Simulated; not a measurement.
Input:

Input:
```yaml
crystal:
  periodic: [false, false, false]
  atoms:
    - {symbol: C, position_ang: [0.00227663, 1.20322040, 0.44486336]}
    - {symbol: C, position_ang: [-0.00323775, -1.10658101, 0.32114868]}
    - {symbol: C, position_ang: [0.75429655, 0.05058455, -0.25644294]}
    - {symbol: C, position_ang: [-0.75323020, 0.05431008, -0.25880444]}
    - {symbol: H, position_ang: [0.00551906, 2.07512735, -0.24949554]}
    - {symbol: H, position_ang: [-0.00521134, -1.21291184, 1.41329693]}
    - {symbol: H, position_ang: [-0.00467620, -2.04349842, -0.23866461]}
    - {symbol: H, position_ang: [1.26715092, -0.01708750, -1.21288037]}
    - {symbol: H, position_ang: [-1.26341383, -0.01083375, -1.21684443]}
basis:
  gaussian:
    orbitals: def2-TZVPD
hamiltonian:
  xc: {name: r2SCAN0}
total_charge: -1
output: {forces: true}
```

Question: Predict the final energy.

Answer: -155.21911 Eh (r2SCAN0/def2-TZVPD). The basis has 193 functions.
